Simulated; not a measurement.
Spin states of hydrogen sulfide, started from a rough parent molecule geometry. Each multiplicity (1, 3) was relaxed separately, from its own r2SCANh/def2-TZVP geometry; that of the singlet:

```xyz
3

S     -0.0204     0.6186    -0.0062
H     -0.9545    -0.3409     0.0129
H      0.9749    -0.2777    -0.0067
```

Charge 0. Energies are electronic, without zero-point terms. Runs at multiplicity 5 are not shown (unconverged, doubtful or too high), so this orders the listed states alone. The multiplicity alone is fixed; the spatial state is the one that the search reached.

Results with frozen-core CCSD(T)/def2-TZVP (restricted for the singlet, unrestricted otherwise):

```tsv
state	ΔE (kcal/mol)	<S²> of the reference	point group	bonding	Hessian
singlet	0.0	0.00	C2v	same bonds	minimum
triplet	91.4	2.01	Cs	separated HS + H (closest contact H···H 3.8 Å), [H].[SH]	very flat minimum (lowest mode 17 cm⁻¹; its symmetry is not resolved)
```

- singlet: Bond lengths (Å): S1–H2 1.341, S1–H3 1.341; angles (°): H2–S1–H3 92.7.
- triplet: Bond lengths (Å): S1–H2 1.346; closest contact between the pieces: H2···H3 3.77.

triplet: Which piece holds the spin is not read from the run.
triplet: Distances between the pieces and their soft modes are only loosely converged.
